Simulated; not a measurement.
bcc V, treated with HSE06 (plane waves, PAW).

An unreconstructed slab of the (100) face, held at its r²SCAN geometry (HSE06 forces of up to 0.45 eV/Å remain) and run with no magnetic moments set, has 8 atoms, two equal faces of 8.904 Å² each and an energy of -23284.0894 eV. A bulk cell of 2 atoms with the same orientation and in-plane k mesh has -5821.7049 eV. Energies are extrapolated to zero smearing.

Run with plane-wave cutoff 500 eV, 8×8×1 k mesh (along the axes of the cell as run), Fermi–Dirac smearing 0.1 eV, scalar-relativistic PAW data made under PBE.

Worked out: γ = (E_slab − N E_bulk per atom)/2A = [-23284.0894 − 8 × (-5821.7049/2)]/(2 × 8.904) = 0.1533 eV/Å². With 16.022 J/m² per eV/Å² this is 2.46 J/m², or 1.37 eV per surface cell and face.

Note: exact exchange on metals is sensitive to the k mesh and can open a false gap; the run warned that its exchange threshold was loose for the stress.
